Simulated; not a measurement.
Gas-phase electronic energies from the program, PBE0-D4/def2-TZVP geometries. CCSD(T)/CBS adds triple-zeta CCSD(T) − MP2 to the extrapolated MP2 energy (def2 sets, frozen cores). This one scheme is used for every species. Functionals use def2-TZVPP. B3LYP here is the variant with VWN-RPA as its local correlation; programs differ in this. HSE06 is defined as in plane-wave codes.

Reaction (substitution at a C–C bond): `C#CC=S` + CH₃OH → `C#COC` + `C=S`

`C#CC=S`:

Cartesian coordinates in Å:
```
C 1.261 -0.440 0.809
C 0.271 -0.110 0.206
C -0.904 0.264 -0.473
S -0.944 0.970 -1.927
H 2.147 -0.725 1.328
H -1.832 0.041 0.058
```

CH₃OH:

```xyz
6

C    -0.250    0.244    0.069
O     0.583   -0.865    0.316
H    -0.864    0.387    0.959
H    -0.921    0.081   -0.784
H     0.320    1.165   -0.103
H     1.132   -1.012   -0.457
```

`C#COC`:

Cartesian coordinates in Å:
```
C 1.513 1.174 0.825
C 0.581 0.420 0.771
O -0.421 -0.394 0.742
C -0.907 -0.699 -0.571
H 2.337 1.841 0.890
H -1.246 0.214 -1.065
H -1.739 -1.385 -0.431
H -0.119 -1.172 -1.160
```

`C=S`:

```xyz
4

C    -0.027    0.083    0.065
S     0.367   -1.136   -0.892
H    -0.833    0.011    0.796
H     0.493    1.041    0.030
```

```tsv
level	ΔE (kcal/mol)	difference from CCSD(T)/CBS
LDA (SPW92)	18.3	-0.9
PBE-D4	19.4	0.2
revPBE-D4	19.7	0.5
BLYP-D4	19.3	0.1
r2SCAN-D4	19.7	0.5
B97M-V	19.9	0.7
PBE0-D4	18.6	-0.6
B3LYP-D4	18.6	-0.6
r2SCANh-D4	19.3	0.1
r2SCAN0-D4	18.7	-0.5
HSE06-D4	18.7	-0.5
BHLYP-D4	17.5	-1.7
CAM-B3LYP-D4	16.7	-2.5
ωB97X-V	16.0	-3.2
ωB97M-V	16.9	-2.3
B2PLYP	18.7	-0.5
PBE-QIDH	18.6	-0.6
PBE	19.2	0.0
revPBE	19.4	0.2
BLYP	18.9	-0.3
r2SCAN	19.7	0.5
PBE0	18.4	-0.8
B3LYP	18.3	-0.9
r2SCANh	19.3	0.1
r2SCAN0	18.7	-0.5
HSE06	18.6	-0.6
BHLYP	17.1	-2.1
LC-ωPBE	15.7	-3.5
HF/def2-SVP	14.0	-5.2
MP2/def2-SVP	18.2	-1.0
CCSD(T)/def2-SVP	16.6	-2.6
HF/def2-TZVPP	14.7	-4.5
MP2/def2-TZVPP	20.4	1.2
CCSD/def2-TZVPP	17.6	-1.6
CCSD(T)/def2-TZVPP	18.4	-0.8
HF/def2-QZVPP	14.7	-4.5
SCS-MP2/def2-QZVPP	19.6	0.4
HF/CBS(def2)	14.7	-4.5
MP2/CBS(def2)	21.2	2.0
CCSD/CBS(def2)	18.4	-0.8
CCSD(T)/CBS	19.2	0
```

Largest T1 diagnostic among the species: 0.016.

From PBE to PBE0 (25 % exact exchange), in def2-TZVPP and without D4, ΔE moves by −0.8 kcal/mol. In def2-TZVPP, CCSD(T) changes the Hartree–Fock value by +3.6 kcal/mol (the triples alone add +0.7 kcal/mol) and MP2 changes it by +5.7 kcal/mol. Leaving LDA and LC-ωPBE aside and taking each functional with its dispersion term where it has one, the values spread over 3.9 kcal/mol, from ωB97X-V to B97M-V. LDA lies −0.9 kcal/mol from PBE without D4.

CCSD(T)/CBS has its own doubt, a few kJ/mol and more with outer-core shells, so smaller differences from it don't rank the levels.

Wall times of runs on species here (4 to 8 atoms): CCSD(T)/def2-SVP single point (4 runs), 0.3 to 6.5 s each on 2 threads; PBE-D4/def2-TZVPP single point (4 runs), 0.7 to 5.5 s each on 2 threads; B3LYP-D4/def2-TZVPP single point (4 runs), 0.85 to 3.4 s each on 2 threads; r2SCAN-D4/def2-TZVPP single point (4 runs), 1.4 to 8 s each on 2 threads; MP2/def2-QZVPP single point, 9 s on 2 threads; CCSD(T)/def2-QZVPP single point (3 runs), 19 to 87 s each on 2 threads, plus one NVIDIA H100 GPU for one of the runs. They ran on Arm Neoverse V1 or Arm Neoverse V2 (where recorded). Some hosts and some GPUs were shared with other jobs. The program was a development build.
